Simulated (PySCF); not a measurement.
Species: C2HClFS (charge -1).
Cartesian coordinates in Å at the PBE0-D3(BJ)/def2-SVP level; atoms count from 1:
```
atom  x, y, z in Å
F1     0.5789    1.2280   -1.1677
C2     0.5156    0.2186   -0.2885
Cl3    2.1211   -0.4579   -0.0117
C4    -0.6038   -0.2364    0.3145
S5    -2.2126    0.3298    0.1362
H6    -0.3880   -1.0787    0.9944
```

Computed with delta-SCF UKS SCAN, pcX-2 on the ionised atom, pcseg-1 elsewhere, spin-free X2C (PySCF). Every row has its own mixed basis.

| ionised atom | basis functions | E(ground) (Eh) | E(ionised) (Eh) |
| --- | --- | --- | --- |
| C2 | 114 | -1037.39771 | -1026.80886 |
| C4 | 114 | -1037.39218 | -1026.87938 |
| F1 | 114 | -1037.43877 | -1012.13554 |
| S5 | 125 | -1037.52027 | -946.75715 |
| Cl3 | 125 | -1037.56117 | -933.75779 |

Question: What are the 1s binding energies?

Answer: E(ionised) − E(ground), at 27.2114 eV a hartree:

| atom | environment | difference (Eh) | binding energy (eV) |
| --- | --- | --- | --- |
| C2 | carbon bonded to C, Cl and F | 10.58885 | 288.14 |
| C4 | alkene CH carbon | 10.51280 | 286.07 |
| F1 | vinyl fluorine | 25.30323 | 688.54 |
| S5 | sulfur bonded to C | 90.76312 | 2469.79 |
| Cl3 | vinyl chlorine | 103.80338 | 2824.63 |

Question: How much do the ground-state energies differ, and what would follow from using one of them for all holes?

Answer: They run from -1037.5612 Eh (core basis on Cl3) to -1037.3922 Eh (on C4), 0.1690 Eh or 4.60 eV apart, though the state is the same; only basis and grid differ. Pairing the ion of C4 with the ground state of Cl3 would put its binding energy 4.60 eV too high.

Only 1s holes are shown. Spin contamination (⟨S²⟩ against 0.75 for a pure doublet) is marked for C 1s of C4 (0.91), which makes this value less certain. The species carries charge -1, so core ionisation leaves a neutral species. The basis sets have no added diffuse functions. Geometry: PBE0-D3(BJ)/def2-SVP; no solvent, vibrations or thermal averaging. The geometry's basis has no diffuse functions, a weakness for an anion.

Run time: the PySCF run behind this (6 atoms in its input) took 25 s of wall time on one thread (processor not recorded).
